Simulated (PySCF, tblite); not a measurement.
# C₈H₁₉B: Lewis adducts

Aim: compute the Lewis adducts of C₈H₁₉B (`B[C@@H](C)[C@H](C)CC(C)C`).

Programs: tblite 0.8.0 and PySCF 2.14.0, with routines of our own; each step states its level. All values are computed. Atoms count from 0.

## 1. The system as given

28 atoms, charge 0, multiplicity 1; geometry from: start built from the parent or by distance geometry.

## 2. Relaxing the molecule with GFN2-xTB

The job: settings as JSON, then the geometry in Å.

```
{"job": {"kind": "relax", "xc": "GFN2-xTB", "basis": "xTB"}, "charge": 0, "multiplicity": 1}
B      2.723900     0.361300     1.157800
C      2.089500    -0.342900    -0.164300
C      2.124900    -1.883000     0.054900
C      0.698800     0.200300    -0.602900
C      0.788700     1.660900    -0.996100
C     -0.417800    -0.046200     0.478800
C     -1.830400     0.410800     0.061500
C     -2.327900    -0.337600    -1.162300
C     -2.794000     0.186200     1.239900
H      2.109700     1.216000     1.736600
H      3.783900     0.075800     1.530200
H      2.806500    -0.147400    -0.967200
H      1.548100    -2.171500     0.986900
H      3.160300    -2.244700     0.131900
H      1.638000    -2.362000    -0.823400
H      0.419600    -0.386500    -1.472000
H     -0.100900     1.962800    -1.593200
H      0.867600     2.318100    -0.125000
H      1.673700     1.837100    -1.650800
H     -0.120400     0.499300     1.426200
H     -0.460900    -1.112100     0.745200
H     -1.830400     1.498200    -0.150400
H     -3.390800    -0.075100    -1.343300
H     -1.775100    -0.068700    -2.072700
H     -2.257300    -1.436400    -1.018000
H     -2.482900     0.758500     2.141200
H     -2.867200    -0.876700     1.504100
H     -3.818800     0.560300     0.974700
```

The run is started by

```sh
OMP_NUM_THREADS=1 python redox_run.py task.json out
```

This one command runs all jobs of the session in turn.

The program printed:

```text
step      E/eV     max force
  0    -762.95392    1.551
  1    -763.12941    0.670
  2    -763.17438    0.380
  3    -763.19057    0.295
  4    -763.19948    0.167
  5    -763.20336    0.116
  6    -763.20920    0.158
  7    -763.21375    0.139
  8    -763.21683    0.107
  9    -763.21830    0.063
 10    -763.21930    0.059
 11    -763.22031    0.087
 12    -763.22136    0.099
 13    -763.22220    0.069
 14    -763.22278    0.046
 15    -763.22322    0.039
 16    -763.22360    0.055
 17    -763.22393    0.048
 18    -763.22420    0.031
 19    -763.22447    0.034
 20    -763.22484    0.043
 21    -763.22537    0.063
 22    -763.22602    0.060
 23    -763.22669    0.057
 24    -763.22735    0.054
 25    -763.22804    0.054
 26    -763.22872    0.059
 27    -763.22934    0.052
 28    -763.22991    0.053
 29    -763.23048    0.048
 30    -763.23103    0.050
 31    -763.23150    0.040
 32    -763.23193    0.053
 33    -763.23246    0.060
 34    -763.23325    0.064
 35    -763.23429    0.078
 36    -763.23531    0.060
 37    -763.23609    0.057
 38    -763.23669    0.058
 39    -763.23720    0.065
 40    -763.23757    0.103
 41    -763.23813    0.052
 42    -763.23866    0.040
 43    -763.23916    0.046
 44    -763.23984    0.065
 45    -763.24055    0.070
 46    -763.24114    0.053
 47    -763.24157    0.038
 48    -763.24192    0.041
 49    -763.24221    0.072
 50    -763.24250    0.041
 51    -763.24279    0.029
 52    -763.24318    0.037
 53    -763.24341    0.039
 54    -763.24374    0.043
 55    -763.24399    0.037
 56    -763.24426    0.031
 57    -763.24451    0.031
 58    -763.24475    0.039
 59    -763.24498    0.039
 60    -763.24524    0.039
 61    -763.24550    0.033
 62    -763.24574    0.034
 63    -763.24593    0.030
 64    -763.24609    0.037
 65    -763.24628    0.034
 66    -763.24647    0.033
 67    -763.24660    0.026
 68    -763.24670    0.022
 69    -763.24685    0.025
 70    -763.24704    0.036
 71    -763.24725    0.042
 72    -763.24742    0.031
 73    -763.24756    0.025
 74    -763.24768    0.020
 75    -763.24779    0.026
 76    -763.24787    0.022
 77    -763.24794    0.016
 78    -763.24799    0.016
 79    -763.24804    0.020
 80    -763.24808    0.018
 81    -763.24812    0.013
 82    -763.24816    0.013
 83    -763.24820    0.014
 84    -763.24824    0.017
 85    -763.24829    0.016
 86    -763.24834    0.015
 87    -763.24838    0.015
 88    -763.24842    0.013
 89    -763.24846    0.011
 90    -763.24849    0.012
 91    -763.24852    0.010
 92    -763.24855    0.012
 93    -763.24860    0.015
 94    -763.24866    0.016
 95    -763.24872    0.021
 96    -763.24878    0.019
 97    -763.24882    0.014
 98    -763.24887    0.012
 99    -763.24892    0.013
100    -763.24899    0.016
101    -763.24905    0.014
102    -763.24909    0.012
103    -763.24913    0.010
```

Step by step: (not every step is listed)

```tsv
step	energy from step 0 (eV)	largest force (eV/Å)
0	0.0000	1.5515
1	-0.1755	0.6705
2	-0.2205	0.3804
3	-0.2366	0.2946
4	-0.2456	0.1671
5	-0.2494	0.1157
6	-0.2553	0.1582
7	-0.2598	0.1388
8	-0.2629	0.1071
17	-0.2700	0.0481
26	-0.2748	0.0586
35	-0.2804	0.0781
44	-0.2859	0.0650
53	-0.2895	0.0394
62	-0.2918	0.0341
71	-0.2933	0.0416
80	-0.2942	0.0181
89	-0.2945	0.0112
98	-0.2949	0.0122
99	-0.2950	0.0130
100	-0.2951	0.0162
101	-0.2951	0.0145
102	-0.2952	0.0120
103	-0.2952	0.0100
```

Distances of close pairs at the start and the end, largest changes first:

```tsv
bond	before (Å)	after (Å)	change (Å)
B0–C1	1.627	1.575	-0.052
C2–H12	1.133	1.087	-0.046
C3–C5	1.574	1.534	-0.040
C5–H19	1.133	1.093	-0.040
C8–H27	1.123	1.088	-0.035
B0–H9	1.201	1.168	-0.033
C4–H18	1.115	1.088	-0.026
C4–H16	1.113	1.087	-0.026
```

The end geometry stands in the next job.

## 3. Vibrational analysis with GFN2-xTB

The job: settings as JSON, then the geometry in Å.

```
{"job": {"kind": "ir", "xc": "GFN2-xTB", "basis": "xTB"}, "charge": 0, "multiplicity": 1}
B      2.586285     0.354206     1.248014
C      2.052321    -0.319549    -0.071227
C      2.100874    -1.854485    -0.060945
C      0.687748     0.184544    -0.599587
C      0.778194     1.635880    -1.067797
C     -0.387150     0.002473     0.479172
C     -1.811052     0.416491     0.088675
C     -2.316940    -0.362224    -1.123559
C     -2.746391     0.191267     1.276649
H      2.361077     1.474195     1.491774
H      3.279976    -0.249667     1.970169
H      2.798505    -0.000374    -0.819141
H      1.445691    -2.262121     0.704734
H      3.110680    -2.199582     0.147544
H      1.792346    -2.261412    -1.023378
H      0.423430    -0.431766    -1.466510
H     -0.123946     1.927243    -1.599743
H      0.911025     2.306971    -0.224368
H      1.621284     1.765126    -1.743943
H     -0.084025     0.576469     1.358719
H     -0.414186    -1.050086     0.769387
H     -1.821559     1.484498    -0.149543
H     -3.361973    -0.127623    -1.315072
H     -1.748721    -0.114262    -2.016045
H     -2.233198    -1.432839    -0.947804
H     -2.400570     0.742068     2.148504
H     -2.786970    -0.865379     1.533629
H     -3.754552     0.524651     1.040118
```

The program printed:

```text
mode    cm-1     km/mol
  1      41.3      0.06
  2      69.4      0.23
  3      84.9      0.07
  4     118.2      0.58
  5     157.3      1.03
  6     201.9      0.09
  7     205.2      0.15
  8     216.0      0.22
  9     233.8      0.02
 10     245.6      0.06
 11     276.4      0.05
 12     321.3      0.45
 13     340.5      0.26
 14     385.6      0.42
 15     425.2      1.24
 16     456.4      0.59
 17     482.8      1.87
 18     504.7      0.62
 19     764.1     22.18
 20     810.1     15.98
 21     826.3    110.01
 22     869.7      1.97
 23     879.5     30.71
 24     918.9      9.93
 25     948.9      1.36
 26     961.4      9.01
 27     981.6     20.14
 28     986.5      1.87
 29    1000.1     10.81
 30    1033.8      4.80
 31    1045.5     13.09
 32    1079.4      1.75
 33    1111.7      2.05
 34    1146.1      3.52
 35    1171.3      7.31
 36    1188.6      6.84
 37    1191.9      2.91
 38    1196.6     29.65
 39    1230.2     25.49
 40    1258.4     14.12
 41    1268.0      3.00
 42    1300.5      2.50
 43    1328.3      1.93
 44    1335.7      6.64
 45    1345.0      6.62
 46    1370.5      4.16
 47    1408.9      2.29
 48    1415.9      2.31
 49    1418.0      2.81
 50    1422.6      1.08
 51    1484.5      0.60
 52    1498.8      1.61
 53    1503.5      0.81
 54    1504.5      1.91
 55    1508.2      2.42
 56    1509.3      0.72
 57    1512.1      2.53
 58    1515.5      0.73
 59    1515.9      5.28
 60    2646.2     99.54
 61    2674.5    138.15
 62    2835.9     44.28
 63    2918.1     37.67
 64    2943.1     25.84
 65    2963.0     63.80
 66    2978.6     32.01
 67    3006.8     48.09
 68    3021.8     46.73
 69    3023.9      1.23
 70    3025.5     11.55
 71    3028.6    103.63
 72    3032.7     89.29
 73    3033.5     37.64
 74    3036.8     35.39
 75    3039.9     38.86
 76    3042.9     38.75
 77    3045.7     35.16
 78    3054.4     36.79
ZPE 663.237  H(298)-E 699.167  G(298)-E 566.333 kJ/mol  S 445.53 J/(mol K)
```

Which atoms move in the most intense modes:

```tsv
cm⁻¹	km/mol	atoms
826	110.0	H9 26 %, H10 20 %, B0 20 %
2646	99.5	H10 62 %, H9 33 %
2674	138.2	H9 59 %, H10 30 %, B0 11 %
2963	63.8	H19 72 %, H20 15 %
3007	48.1	H14 91 %
3022	46.7	H18 86 %
3029	103.6	H24 33 %, H27 23 %, H26 20 %
3033	89.3	H22 28 %, H25 24 %, H24 22 %
```

## 4. Optimising the geometry at PBE0-D3(BJ)/ma-def2-SVP

Settings changed since step 3:

```diff
@@ -1,2 +1,2 @@
-{"job": {"kind": "ir", "xc": "GFN2-xTB", "basis": "xTB"}, "charge": 0, "multiplicity": 1}
+{"job": {"xc": "PBE0", "basis": "ma-def2-SVP", "d3": "d3bj", "grid": 1, "kind": "geom"}, "charge": 0, "multiplicity": 1}
 B      2.586285     0.354206     1.248014
```

The program printed:

```text
step   0  E = -340.47403306  max force = 0.024263
step   1  E = -340.47892342  max force = 0.002582
step   2  E = -340.47911195  max force = 0.000728
step   3  E = -340.47920362  max force = 0.000967
step   4  E = -340.47921457  max force = 0.000265
optimisation converged
```

Run time: 3 min. Hardware: 1 thread of Intel Xeon Platinum 8488C, shared host; peak memory 1.3 GiB.

Step by step:

```tsv
step	energy from step 0 (eV)	largest force component (eV/Å)
0	0.0000	1.2477
1	-0.1331	0.1328
2	-0.1382	0.0374
3	-0.1407	0.0497
4	-0.1410	0.0136
```

Distances of close pairs at the start and the end, largest changes first:

```tsv
bond	before (Å)	after (Å)	change (Å)
B0–H10	1.169	1.212	+0.042
B0–H9	1.168	1.210	+0.042
C1–H11	1.104	1.125	+0.022
B0–C1	1.575	1.554	-0.021
C4–H17	1.086	1.101	+0.015
C7–H24	1.088	1.103	+0.015
C8–H26	1.088	1.103	+0.015
C2–H12	1.087	1.101	+0.014
```

The next job starts from the end point, and lists it.

```tsv
at the end point	value
point group (found at 0.08 Å tolerance)	C1
rotational constants (GHz, main isotopes)	2.313, 0.850, 0.819
dipole moment (D)	0.75
```

## 5. Single point (C8H19B): wB97X-D3(BJ)/ma-def2-SVP

Geometry: PBE0-D3(BJ)/ma-def2-SVP.

The job: settings as JSON, then the geometry in Å.

```
{"job": {"kind": "sp", "xc": "wB97X", "basis": "ma-def2-SVP", "d3": "d3bj", "grid": 2}, "charge": 0, "multiplicity": 1}
B      2.659667     0.347428     1.211571
C      2.022305    -0.369807    -0.010325
C      2.082381    -1.897547     0.010826
C      0.690505     0.182506    -0.557262
C      0.810454     1.624906    -1.036341
C     -0.422278     0.014116     0.482823
C     -1.838422     0.415505     0.061555
C     -2.312322    -0.336564    -1.178059
C     -2.805898     0.212001     1.223629
H      2.395799     1.495042     1.490056
H      3.532187    -0.205138     1.844949
H      2.826054    -0.028138    -0.719851
H      1.393753    -2.318872     0.759360
H      3.090734    -2.255531     0.265621
H      1.804888    -2.328110    -0.965325
H      0.431886    -0.436350    -1.436372
H     -0.107099     1.960620    -1.541835
H      0.998675     2.314479    -0.198701
H      1.638364     1.737576    -1.754484
H     -0.144548     0.601290     1.378237
H     -0.452721    -1.040848     0.809575
H     -1.834645     1.494402    -0.176809
H     -3.351615    -0.071954    -1.428239
H     -1.695134    -0.114554    -2.061731
H     -2.277875    -1.427006    -1.013337
H     -2.483950     0.769239     2.117435
H     -2.869303    -0.853570     1.501470
H     -3.822345     0.548642     0.966152
```

The program printed:

```text
coarse grid: 21560 points
cycle   1  E = -341.0442368675  dE =  9.807e-01  |g| = 2.814e-01  |ddm| = 8.419e+00
cycle   2  E = -341.0707032234  dE = -2.647e-02  |g| = 1.098e-01  |ddm| = 1.477e+00
cycle   3  E = -341.0737057727  dE = -3.003e-03  |g| = 4.659e-02  |ddm| = 3.669e-01
cycle   4  E = -341.0743323476  dE = -6.266e-04  |g| = 4.714e-03  |ddm| = 2.138e-01
cycle   5  E = -341.0743402389  dE = -7.891e-06  |g| = 2.238e-03  |ddm| = 2.778e-02
final grid: 202944 points
cycle   6  E = -341.1157570425  dE = -4.136e-05  |g| = 3.765e-03  |ddm| = 1.810e-01
cycle   7  E = -341.1157592672  dE = -2.225e-06  |g| = 2.738e-03  |ddm| = 3.811e-02
cycle   8  E = -341.1157612088  dE = -1.942e-06  |g| = 2.432e-04  |ddm| = 5.704e-03
cycle   9  E = -341.1157612311  dE = -2.237e-08  |g| = 9.889e-05  |ddm| = 4.802e-03
cycle  10  E = -341.1157612340  dE = -2.884e-09  |g| = 2.138e-05  |ddm| = 6.151e-04
converged SCF energy = -341.1157612340
```

It took 31 s on 1 thread of Intel Xeon Platinum 8488C, shared host; peak memory 1.3 GiB.

## 6. Relaxing the molecule with GFN2-xTB

This step treats C8H20B−, `[BH3-][C@@H](C)[C@H](C)CC(C)C`.

The job: settings as JSON, then the geometry in Å.

```
{"job": {"kind": "relax", "xc": "GFN2-xTB", "basis": "xTB"}, "charge": -1, "multiplicity": 1}
B      2.675900     0.341300     1.206300
C      2.011600    -0.361200    -0.033300
C      2.099800    -1.905200     0.014000
C      0.688000     0.197100    -0.577900
C      0.807200     1.621100    -1.025000
C     -0.433300     0.012400     0.474000
C     -1.838000     0.421300     0.050500
C     -2.300900    -0.327500    -1.173000
C     -2.796900     0.205200     1.222400
H      2.386400     1.492400     1.495400
H      3.525300    -0.209100     1.838100
H      2.817600    -0.034900    -0.720000
H      1.382600    -2.316500     0.776000
H      3.098200    -2.257400     0.256700
H      1.797400    -2.311200    -0.964800
H      0.425500    -0.434400    -1.415400
H     -0.105900     1.966800    -1.538800
H      0.995200     2.303100    -0.202200
H      1.636300     1.743400    -1.746100
H     -0.135200     0.604100     1.387100
H     -0.460300    -1.028300     0.814700
H     -1.837600     1.499300    -0.177600
H     -3.340300    -0.056800    -1.406400
H     -1.709100    -0.129000    -2.066800
H     -2.276300    -1.418200    -1.010200
H     -2.504200     0.766200     2.125700
H     -2.867000    -0.845900     1.499200
H     -3.824400     0.550500     0.970300
H      1.906400     0.094500     2.126000
```

The program printed:

```text
step      E/eV     max force
  0    -780.96363    4.932
  1    -781.65091    3.082
  2    -782.31256    2.089
  3    -782.51456    1.220
  4    -782.58989    0.503
  5    -782.61218    0.417
  6    -782.62986    0.278
  7    -782.64005    0.303
  8    -782.64620    0.208
  9    -782.64935    0.111
 10    -782.65110    0.111
 11    -782.65330    0.171
 12    -782.65609    0.179
 13    -782.65826    0.107
 14    -782.65937    0.058
 15    -782.65999    0.050
 16    -782.66051    0.064
 17    -782.66104    0.055
 18    -782.66151    0.044
 19    -782.66189    0.042
 20    -782.66227    0.052
 21    -782.66269    0.051
 22    -782.66308    0.052
 23    -782.66339    0.048
 24    -782.66369    0.046
 25    -782.66405    0.055
 26    -782.66450    0.062
 27    -782.66496    0.046
 28    -782.66532    0.042
 29    -782.66558    0.038
 30    -782.66579    0.045
 31    -782.66598    0.037
 32    -782.66615    0.038
 33    -782.66631    0.031
 34    -782.66647    0.030
 35    -782.66665    0.031
 36    -782.66687    0.038
 37    -782.66712    0.045
 38    -782.66735    0.036
 39    -782.66752    0.028
 40    -782.66767    0.028
 41    -782.66783    0.040
 42    -782.66801    0.041
 43    -782.66818    0.026
 44    -782.66830    0.020
 45    -782.66838    0.019
 46    -782.66845    0.022
 47    -782.66851    0.017
 48    -782.66856    0.013
 49    -782.66861    0.012
 50    -782.66865    0.021
 51    -782.66870    0.022
 52    -782.66874    0.015
 53    -782.66878    0.012
 54    -782.66881    0.012
 55    -782.66884    0.014
 56    -782.66887    0.011
 57    -782.66890    0.010
```

Step by step: (not every step is listed)

```tsv
step	energy from step 0 (eV)	largest force (eV/Å)
0	0.0000	4.9323
1	-0.6873	3.0825
2	-1.3489	2.0894
3	-1.5509	1.2205
4	-1.6263	0.5026
5	-1.6486	0.4171
6	-1.6662	0.2777
7	-1.6764	0.3032
8	-1.6826	0.2078
12	-1.6925	0.1791
16	-1.6969	0.0644
20	-1.6986	0.0524
24	-1.7001	0.0457
28	-1.7017	0.0421
32	-1.7025	0.0375
36	-1.7032	0.0382
40	-1.7040	0.0279
44	-1.7047	0.0203
48	-1.7049	0.0135
52	-1.7051	0.0146
53	-1.7052	0.0124
54	-1.7052	0.0120
55	-1.7052	0.0145
56	-1.7052	0.0114
57	-1.7053	0.0098
```

Close pairs (by a distance rule), those that changed most:

```tsv
bond	before (Å)	after (Å)	change (Å)
B0–C1	1.572	1.666	+0.094
C5–H19	1.128	1.089	-0.039
C2–H12	1.124	1.089	-0.035
B0–H10	1.193	1.225	+0.032
C3–C4	1.497	1.527	+0.030
C3–H15	1.081	1.106	+0.025
C8–H27	1.113	1.091	-0.022
C6–C7	1.507	1.528	+0.021
```

The end geometry stands in the next job.

## 7. Harmonic vibrations with GFN2-xTB

The job: settings as JSON, then the geometry in Å.

```
{"job": {"kind": "ir", "xc": "GFN2-xTB", "basis": "xTB"}, "charge": -1, "multiplicity": 1}
B      2.525008     0.296194     1.443484
C      2.039678    -0.329188    -0.022224
C      2.055774    -1.857033     0.020173
C      0.689375     0.166631    -0.581202
C      0.816197     1.621367    -1.028677
C     -0.424616     0.002701     0.456254
C     -1.836169     0.430161     0.035698
C     -2.337229    -0.351739    -1.177565
C     -2.798942     0.229155     1.207092
H      2.437813     1.518046     1.459490
H      3.698561    -0.004285     1.623258
H      2.789815    -0.041389    -0.776177
H      1.400623    -2.230165     0.806064
H      3.063002    -2.203861     0.245811
H      1.741273    -2.310913    -0.931281
H      0.434661    -0.439672    -1.470743
H     -0.103917     1.998306    -1.479686
H      1.074415     2.232513    -0.168915
H      1.615568     1.718228    -1.762842
H     -0.123143     0.573307     1.333945
H     -0.465061    -1.048106     0.750934
H     -1.833571     1.496325    -0.215496
H     -3.370512    -0.088651    -1.409737
H     -1.727040    -0.139672    -2.051374
H     -2.289519    -1.421251    -0.979966
H     -2.455923     0.782693     2.078060
H     -2.850838    -0.824973     1.474898
H     -3.804015     0.569570     0.953495
H      1.862784    -0.161371     2.366221
```

The program printed:

```text
mode    cm-1     km/mol
  1      28.8      4.04
  2      67.6     11.15
  3      85.3      0.55
  4     146.6      6.34
  5     184.1      0.12
  6     190.7      1.43
  7     204.0      0.47
  8     221.9      3.54
  9     227.7      0.22
 10     248.1     11.14
 11     276.9     13.38
 12     316.9      6.19
 13     337.4      2.56
 14     380.8      0.14
 15     425.7      2.20
 16     449.6      0.70
 17     484.4      0.63
 18     513.0      0.22
 19     718.2      2.35
 20     850.3      6.89
 21     854.4     25.68
 22     871.3      9.19
 23     893.6     29.44
 24     900.1     25.12
 25     942.0      1.83
 26     950.4      2.01
 27     983.5      1.21
 28     994.1     11.50
 29    1020.1      1.77
 30    1027.4     11.77
 31    1049.8     10.80
 32    1093.8      2.50
 33    1111.6      9.92
 34    1144.7     11.20
 35    1174.6      5.04
 36    1184.0      8.26
 37    1194.8     19.51
 38    1199.0    350.81
 39    1220.1      6.56
 40    1258.7     20.54
 41    1276.7    122.86
 42    1289.1     89.30
 43    1296.8     31.37
 44    1327.0      3.16
 45    1330.2     11.28
 46    1336.7      8.52
 47    1361.3      2.39
 48    1383.0     15.57
 49    1393.9      1.79
 50    1400.6      3.54
 51    1402.4      3.80
 52    1413.4      0.12
 53    1488.0      1.21
 54    1502.2      2.09
 55    1504.6      0.83
 56    1506.8      2.49
 57    1511.3      0.25
 58    1514.5      2.17
 59    1517.9      2.06
 60    1518.4      1.15
 61    1532.6      2.36
 62    2072.0    621.74
 63    2080.7    632.30
 64    2219.9    297.91
 65    2770.7    149.82
 66    2842.5    159.41
 67    2852.6    240.38
 68    2925.9     40.17
 69    2963.3    109.11
 70    2972.4     42.92
 71    2980.1      3.42
 72    2987.1    230.38
 73    2994.2     63.42
 74    3002.1     91.40
 75    3010.7     68.14
 76    3013.6      4.96
 77    3016.2     17.46
 78    3020.7    116.11
 79    3034.7     43.89
 80    3042.7     34.57
 81    3048.3     24.67
ZPE 682.376  H(298)-E 718.253  G(298)-E 585.376 kJ/mol  S 445.67 J/(mol K)
```

The strongest bands and the atoms that carry them (share of the mass-weighted mode):

```tsv
cm⁻¹	km/mol	atoms
1199	350.8	H9 27 %, H28 26 %, H10 22 %, B0 18 %
2072	621.7	H9 56 %, H28 33 %
2081	632.3	H10 55 %, H28 30 %
2220	297.9	H10 36 %, H28 32 %, H9 30 %
2771	149.8	H15 93 %
2842	159.4	H11 53 %, H14 40 %
2853	240.4	H14 53 %, H11 40 %
2987	230.4	H27 54 %, H22 34 %
```

## 8. Geometry optimisation at PBE0-D3(BJ)/ma-def2-SVP

This step treats C8H20B−, `[BH3-][C@@H](C)[C@H](C)CC(C)C`.

Settings changed since step 7:

```diff
@@ -1,2 +1,2 @@
-{"job": {"kind": "ir", "xc": "GFN2-xTB", "basis": "xTB"}, "charge": -1, "multiplicity": 1}
+{"job": {"xc": "PBE0", "basis": "ma-def2-SVP", "d3": "d3bj", "grid": 1, "kind": "geom"}, "charge": -1, "multiplicity": 1}
 B      2.525008     0.296194     1.443484
```

The program printed:

```text
step   0  E = -341.12117615  max force = 0.014583
step   1  E = -341.12449863  max force = 0.002467
step   2  E = -341.12456308  max force = 0.000135
step   3  E = -341.12456706  max force = 0.000082
optimisation converged
```

Wall time 2.4 min (1 thread of Intel Xeon Platinum 8488C, shared host); peak memory 1.4 GiB.

Step by step:

```tsv
step	energy from step 0 (eV)	largest force component (eV/Å)
0	0.0000	0.7499
1	-0.0904	0.1269
2	-0.0922	0.0069
3	-0.0923	0.0042
```

Distances of close pairs at the start and the end, largest changes first:

```tsv
bond	before (Å)	after (Å)	change (Å)
B0–H28	1.224	1.254	+0.029
B0–H10	1.225	1.252	+0.027
B0–H9	1.225	1.252	+0.027
C7–H24	1.089	1.104	+0.016
C4–H17	1.086	1.101	+0.015
C2–H12	1.089	1.104	+0.015
C8–H26	1.089	1.104	+0.015
C8–H25	1.087	1.102	+0.014
```

The next job starts from the end point, and lists it.

```tsv
at the end point	value
point group (found at 0.08 Å tolerance)	C1
rotational constants (GHz, main isotopes)	2.241, 0.838, 0.816
```

(Part 1 of 4 ends here.)
